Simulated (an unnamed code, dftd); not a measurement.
Reaction: CH4N- (SMILES [CH2-]N) → CH4N- (SMILES C[NH-])
Each species at its own B3LYP-D3(BJ)/def2-TZVP minimum (unnamed code).

Property: isomerisation energy (0 K, harmonic B3LYP-D3(BJ) zero-point energies), in kcal/mol. UHF or UKS for unpaired electrons; spin-orbit terms are left out. Cores are frozen in correlated methods. Rows without X2C or -DK are non-relativistic. CBS(X,Y): correlation extrapolated as X^-3, Hartree-Fock from the larger set. A bracket is a step between two methods taken in the basis named. The functionals are non-relativistic, so their misses hold any scalar relativity. '+ core + X2C': CCSD(T) terms for core correlation (cc-pwCVTZ) and scalar relativity (cc-pVTZ-DK). def2-TZVPD holds few diffuse functions, which lowers the functionals' binding of the extra electron.

```csv
level,program,isomerisation energy (kcal/mol),difference against the last row
PBE0-D3(BJ)/def2-TZVPD,unnamed code + dftd3,-16.8,-1.6
wB97X-V/def2-TZVPD,unnamed code,-16.0,-0.8
MP2/aug-cc-pVQZ,unnamed code,-15.9,-0.7
"MP2/CBS(aug-cc-pVTZ,aug-cc-pVQZ)",unnamed code,-16.0,-0.8
CCSDT(Q)/aug-cc-pVDZ,unnamed code,-14.9,0.3
"CCSD(T)/CBS(aug-cc-pVTZ,aug-cc-pVQZ) + [CCSDT(Q) - CCSD(T)]/aug-cc-pVDZ + core + X2C",unnamed code,-15.2,0.0
```
